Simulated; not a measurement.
Job for the program: R-CCSD(T)/aug-cc-pVDZ on NH3 (SMILES N) with ghost functions, monomers drawn apart or pushed together.

Input:
```yaml
crystal:
  periodic: [false, false, false]
  atoms:
    - {symbol: N, position_ang: [0.03820228, 0.17655272, 0.30490449]}
    - {symbol: H, position_ang: [-0.23874454, -0.74046460, -0.02745915]}
    - {symbol: H, position_ang: [-0.60024194, 0.85723204, -0.09151782]}
    - {symbol: H, position_ang: [0.96518207, 0.37179989, -0.05658345]}
basis:
  gaussian:
    orbitals: aug-cc-pVDZ
    ghost_atoms:
      - {symbol: F, position_ang: [0.00302018, 0.30119432, 3.61064861]}
      - {symbol: H, position_ang: [0.01326086, 0.26494242, 2.64918407]}
magnetization: {spin_polarized: false}
correlation: {method: ccsd_t, electrons: outside_noble_gas}
scf: {lower_state_search: off}
```

Q: Predict the final total energy.

A: -56.4260 hartree (reference determinant -56.2056, T1 diagnostic 0.010).
